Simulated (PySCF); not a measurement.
Gas-phase reaction: 2 Al(CH₃)₂OH + 2 C₃H₇ (i-propyl) ⇌ 2 Al(CH₃)₃ + 2 H₂O + C₄H₆ (butadiene)

Method: PySCF energies plus ideal-gas RRHO corrections (1 bar). † marks an energy on the PBE0/def2-TZVP geometry and frequencies. CCSD(T) freezes the core. Open shells (unrestricted): C₃H₇ (i-propyl) (multiplicity 2); the rest are closed-shell singlets. B3LYP is the form with VWN-RPA correlation. Methyl groups turn as free rotors in Al(CH₃)₂OH, Al(CH₃)₃. Al(CH₃)₂OH: computed as isolated molecules; such fragments, hydroxides, amides, oligomers or adducts are transient or little studied in the gas. CCSD(T) isn't extrapolated to the basis-set limit. The harmonic model lacks anharmonicity and excited electronic states, which grow with temperature; levels with a mode under 35 cm⁻¹ are left out. Internal rotation in C₃H₇ (i-propyl), C₄H₆ (butadiene) is treated as a harmonic vibration of one conformer, which makes the entropy rough.

ΔH° and ΔS° at 298 K: B3LYP/def2-TZVP† 109 kJ, 72 J/K; CCSD(T)/def2-SVP† 121 kJ, 72 J/K; HF/def2-TZVP† 204 kJ, 72 J/K.

Task: With the heat capacities included, give log10 K (1 bar) at 800, 1000, 1200, 1600, 2000 K from B3LYP/def2-TZVP†, CCSD(T)/def2-SVP†, HF/def2-TZVP†.

Result: 
```csv
T (K),B3LYP/def2-TZVP†,CCSD(T)/def2-SVP†,HF/def2-TZVP†
800,-3.4,-4.2,-9.6
1000,-2.1,-2.7,-7.0
1200,-1.2,-1.7,-5.3
1600,-0.2,-0.6,-3.3
2000,0.3,0.0,-2.2
```
